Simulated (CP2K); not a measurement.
**C4H9Cl (SMILES CCCCCl) at GFN2-xTB**

Aim: the energy change on altering one bond length of C4H9Cl at GFN2-xTB, from 2 runs. 

Program for the calculation: CP2K 2026.2.

4 further runs of the same task are left out: 4 that didn't finish.

## (1) The system as given

C4H9Cl: 14 atoms, total charge 0, spin state singlet. As SMILES, `CCCCCl`. Geometry: relaxed at PBE0-D4/def2-TZVP. This is one conformer, not always the lowest.

Bond lengths: C1–C2 1.518 Å, C2–C3 1.519 Å, C3–C4 1.511 Å, C4–Cl5 1.791 Å, C1–H6 1.095 Å, C1–H7 1.093 Å, C1–H8 1.092 Å, C2–H9 1.094 Å, C2–H10 1.097 Å, C3–H11 1.096 Å, C3–H12 1.097 Å, C4–H13 1.091 Å, C4–H14 1.088 Å. Some angles: C1–C2–C3 112.5°, C2–C3–C4 114.4°, C3–C4–Cl5 112.2°, C1–C2–H9 109.9°, C1–C2–H10 109.8°, C3–C2–H9 109.1°, C3–C2–H10 109.1°, C2–C1–H6 111.3°, C2–C1–H7 111.1°, C2–C1–H8 111.5°.

## (2) A single-point energy at GFN2-xTB

molecule.pdb

```
HETATM    1 C    MOL A   1      -1.524   0.760   0.972  1.00  0.00           C
HETATM    2 C    MOL A   1      -0.619   0.408  -0.195  1.00  0.00           C
HETATM    3 C    MOL A   1       0.553  -0.464   0.220  1.00  0.00           C
HETATM    4 C    MOL A   1       1.474  -0.852  -0.913  1.00  0.00           C
HETATM    5 Cl   MOL A   1       2.323   0.562  -1.610  1.00  0.00          CL
HETATM    6 H    MOL A   1      -1.940  -0.139   1.438  1.00  0.00           H
HETATM    7 H    MOL A   1      -0.976   1.307   1.744  1.00  0.00           H
HETATM    8 H    MOL A   1      -2.361   1.385   0.654  1.00  0.00           H
HETATM    9 H    MOL A   1      -0.238   1.323  -0.659  1.00  0.00           H
HETATM   10 H    MOL A   1      -1.196  -0.111  -0.970  1.00  0.00           H
HETATM   11 H    MOL A   1       1.136   0.037   1.001  1.00  0.00           H
HETATM   12 H    MOL A   1       0.178  -1.396   0.661  1.00  0.00           H
HETATM   13 H    MOL A   1       0.926  -1.314  -1.735  1.00  0.00           H
HETATM   14 H    MOL A   1       2.252  -1.536  -0.580  1.00  0.00           H
END
```

molecule.inp

```
&FORCE_EVAL
 METHOD QS
 &DFT
  &QS
   METHOD XTB
   EPS_DEFAULT 1.0E-10
   &XTB
    GFN_TYPE TBLITE
    &TBLITE
     METHOD GFN2
    &END TBLITE
    CHECK_ATOMIC_CHARGES F
   &END XTB
  &END QS
  &POISSON
   PERIODIC NONE
   POISSON_SOLVER ANALYTIC
  &END POISSON
  &SCF
   SCF_GUESS ATOMIC
   EPS_SCF 1.0E-06
   MAX_SCF 150
   ADDED_MOS 4
   &DIAGONALIZATION
    ALGORITHM STANDARD
   &END DIAGONALIZATION
   &MIXING
    METHOD DIRECT_P_MIXING
    ALPHA 0.4
   &END MIXING
   &SMEAR ON
    METHOD FERMI_DIRAC
    ELECTRONIC_TEMPERATURE [K] 300
   &END SMEAR
  &END SCF
  &PRINT
   &MOMENTS
    PERIODIC F
    REFERENCE COM
    MAX_MOMENT 1
   &END MOMENTS
   &MO ON
    ENERGIES T
    OCCUPATION_NUMBERS T
    NDIGITS 6
    &EACH
     QS_SCF 0
    &END EACH
    ADD_LAST NUMERIC
   &END MO
   &HIRSHFELD OFF
   &END HIRSHFELD
  &END PRINT
 &END DFT
 &SUBSYS
  &CELL
   ABC 14.7 12.9 13.5
   PERIODIC NONE
  &END CELL
  &TOPOLOGY
   COORD_FILE_NAME molecule.pdb
   COORD_FILE_FORMAT PDB
   CONN_FILE_FORMAT OFF
   &CENTER_COORDINATES
   &END CENTER_COORDINATES
  &END TOPOLOGY
 &END SUBSYS
&END FORCE_EVAL

&GLOBAL
 PROJECT_NAME molecule
 RUN_TYPE ENERGY
 PRINT_LEVEL MEDIUM
&END GLOBAL
```

Launch:

```sh
$ OMP_NUM_THREADS=1 cp2k.psmp -i molecule.inp > molecule.out 2>&1
```

Output:

```text
CP2K| version string:                                       CP2K version 2026.2
[...]
 GLOBAL| Method name                                                        CP2K
[...]
 GLOBAL| Run type                                                         ENERGY
[...]
                             - Atoms:                                         14
[...]
                             - Spherical basis functions:                     34
[...]
 Number of electrons:                                                         32
[...]
  *** SCF run converged in    14 steps ***
[...]
  Fermi energy:                                                -0.18743094001662
[...]
 TB_DIPOLE| Moment [Debye]         -1.38805498      -1.41812742       1.13481208
 TB_DIPOLE| Derivative [a.u.]       0.00000000       0.00000000       0.00000000
[...]
 ENERGY| Total FORCE_EVAL ( QS ) energy [hartree]            -17.706694107542674
[...]
```

Wall time 0.99 s (1 thread of Intel Xeon Platinum 8259CL at 2.50GHz (Skylake/Cascade Lake), shared host); peak memory 0.19 GiB.

## (3) The distorted shape at the same level

molecule.pdb

```
HETATM    1 C    MOL A   1      -1.400   1.029   0.832  1.00  0.00           C
HETATM    2 C    MOL A   1      -0.494   0.678  -0.335  1.00  0.00           C
HETATM    3 C    MOL A   1       0.678  -0.194   0.080  1.00  0.00           C
HETATM    4 C    MOL A   1       1.598  -0.582  -1.053  1.00  0.00           C
HETATM    5 Cl   MOL A   1       2.448   0.831  -1.750  1.00  0.00          CL
HETATM    6 H    MOL A   1      -1.940  -0.139   1.438  1.00  0.00           H
HETATM    7 H    MOL A   1      -0.852   1.577   1.604  1.00  0.00           H
HETATM    8 H    MOL A   1      -2.236   1.655   0.514  1.00  0.00           H
HETATM    9 H    MOL A   1      -0.114   1.593  -0.799  1.00  0.00           H
HETATM   10 H    MOL A   1      -1.071   0.158  -1.109  1.00  0.00           H
HETATM   11 H    MOL A   1       1.260   0.306   0.861  1.00  0.00           H
HETATM   12 H    MOL A   1       0.302  -1.127   0.521  1.00  0.00           H
HETATM   13 H    MOL A   1       1.050  -1.044  -1.875  1.00  0.00           H
HETATM   14 H    MOL A   1       2.377  -1.267  -0.720  1.00  0.00           H
END
```

molecule.inp

```
&FORCE_EVAL
  METHOD Quickstep
  &DFT
    &QS
      METHOD XTB
      EPS_DEFAULT 1.0E-10
      &XTB
        GFN_TYPE TBLITE
        &TBLITE
          METHOD GFN2
        &END TBLITE
        CHECK_ATOMIC_CHARGES F
      &END XTB
    &END QS
    &POISSON
      PERIODIC NONE
      POISSON_SOLVER ANALYTIC
    &END POISSON
    &SCF
      SCF_GUESS ATOMIC
      EPS_SCF 1.0E-06
      MAX_SCF 150
      ADDED_MOS 4
      &DIAGONALIZATION
        ALGORITHM STANDARD
      &END DIAGONALIZATION
      &MIXING
        METHOD DIRECT_P_MIXING
        ALPHA 0.4
      &END MIXING
      &SMEAR ON
        METHOD FERMI_DIRAC
        ELECTRONIC_TEMPERATURE [K] 300
      &END SMEAR
    &END SCF
    &PRINT
      &MOMENTS
        PERIODIC F
        REFERENCE COM
        MAX_MOMENT 1
      &END MOMENTS
      &MO ON
        ENERGIES T
        OCCUPATION_NUMBERS T
        NDIGITS 6
        &EACH
          QS_SCF 0
        &END EACH
        ADD_LAST NUMERIC
      &END MO
      &HIRSHFELD OFF
      &END HIRSHFELD
    &END PRINT
  &END DFT
  &SUBSYS
    &CELL
      ABC 14.7 12.9 13.5
      PERIODIC NONE
    &END CELL
    &TOPOLOGY
      COORD_FILE_NAME molecule.pdb
      COORD_FILE_FORMAT PDB
      CONN_FILE_FORMAT OFF
      &CENTER_COORDINATES
      &END CENTER_COORDINATES
    &END TOPOLOGY
  &END SUBSYS
&END FORCE_EVAL

&GLOBAL
  PROJECT molecule
  RUN_TYPE ENERGY
  PRINT_LEVEL MEDIUM
&END GLOBAL
```

Launch:

```sh
$ OMP_NUM_THREADS=1 cp2k.psmp -i molecule.inp -o molecule.out
```

Output:

```text
CP2K| version string:                                       CP2K version 2026.2
[...]
 GLOBAL| Method name                                                        CP2K
[...]
 GLOBAL| Run type                                                         ENERGY
[...]
                             - Atoms:                                         14
[...]
                             - Spherical basis functions:                     34
[...]
 Number of electrons:                                                         32
[...]
  *** SCF run converged in    14 steps ***
[...]
  Fermi energy:                                                -0.18895174255930
[...]
 TB_DIPOLE| Moment [Debye]         -1.15424491      -1.13823968       0.88959149
 TB_DIPOLE| Derivative [a.u.]       0.00000000       0.00000000       0.00000000
[...]
 ENERGY| Total FORCE_EVAL ( QS ) energy [hartree]            -17.671788315446314
[...]
```

It took 1 s on 1 thread of Intel Xeon Platinum 8259CL at 2.50GHz (Skylake/Cascade Lake), shared host; peak memory 0.19 GiB.

## (4) Outcome

Level: GFN2-xTB.

| quantity | value |
| --- | --- |
| first shape: total energy | -17.70669 Eh |
| first shape: dipole moment (from atomic charges alone) | 2.29 D |
| first shape: HOMO energy | -11.10 eV |
| first shape: LUMO energy | -4.22 eV |
| first shape: HOMO–LUMO gap | 6.87 eV |
| distorted shape: total energy | -17.67179 Eh |
| distorted shape: dipole moment (from atomic charges alone) | 1.85 D |
| distorted shape: HOMO energy | -11.13 eV |
| distorted shape: LUMO energy | -4.26 eV |
| distorted shape: HOMO–LUMO gap | 6.87 eV |
| energy change with the C1–H6 bond stretched from 1.095 to 1.422 Å | 0.950 eV |

With the C1–H6 bond stretched from 1.095 to 1.422 Å the energy rises by 0.95 eV (91.6 kJ/mol). The first shape isn't relaxed at this level, so the change isn't measured from a minimum. The dipole (first shape) comes from point charges on the atoms alone, without atomic dipoles, so it is partial. The dipole (distorted shape) comes from point charges on the atoms alone, without atomic dipoles, so it is partial.
